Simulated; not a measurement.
Input (CCSD(T)/6-31G*):

Input:
```yaml
crystal:
  periodic: [false, false, false]
  atoms:
    - {symbol: C, position_ang: [-0.00765201, 0.00466428, -0.11016720]}
    - {symbol: O, position_ang: [0.06716463, -0.04072056, 1.10546523]}
    - {symbol: O, position_ang: [0.01590056, -0.01200809, -1.23171942]}
    - {symbol: H, position_ang: [-0.61860949, 0.39384354, 1.67103665]}
basis:
  gaussian:
    orbitals: 6-31G*
total_charge: 1
magnetization: {spin_polarized: false}
correlation: {method: ccsd_t, electrons: outside_noble_gas}
```

Output:

```
Functional definition: HF
integrals: 0.01 GiB planned
428 factors; integrals over basis functions are off by at most 1.1e-3 eV
mean field: 0.07 GiB planned
mean field evaluation 1: about -5107.1170 eV, gradient 5.1e1 eV
mean field evaluation 2: about -5107.1245 eV, gradient 5.1e1 eV
mean field evaluation 4: about -5111.4169 eV, gradient 4.2e0 eV
mean field evaluation 8: about -5111.4627 eV, gradient 4.1e-1 eV
mean field evaluation 16: about -5111.4039 eV, gradient 4.2e0 eV
mean field -5111.46372368 eV, -187.8428271706 hartree, gradient 5.0e-6 eV, S^2 0.000000; 0 other end points of the search recorded, 0 dependent functions left out
3 core orbitals not correlated
reference -5111.46372368 eV, -187.8428271706 hartree; 8, 8 occupied and 36, 36 virtual orbitals, 428 factors
second order -12.75666394 eV of doubles, -0.00000000 eV of singles
coupled cluster: 0.07 GiB planned
cycle   1  -12.26384702 eV  change    4.9e-1 eV  update   1.1e-1
cycle   2  -12.68572404 eV  change   -4.2e-1 eV  update   3.5e-2
cycle   3  -12.79386235 eV  change   -1.1e-1 eV  update   1.6e-2
cycle   4  -12.78378832 eV  change    1.0e-2 eV  update   2.7e-3
cycle   5  -12.78351338 eV  change    2.7e-4 eV  update   9.0e-4
cycle   6  -12.78416246 eV  change   -6.5e-4 eV  update   2.9e-4
cycle   7  -12.78401942 eV  change    1.4e-4 eV  update   9.8e-5
cycle   8  -12.78400148 eV  change    1.8e-5 eV  update   3.9e-5
cycle   9  -12.78401202 eV  change   -1.1e-5 eV  update   1.6e-5
perturbative correction -0.45347119 eV, -0.0166647589 hartree
Total energy: -5124.70120688 eV, -188.3292957058 hartree
```
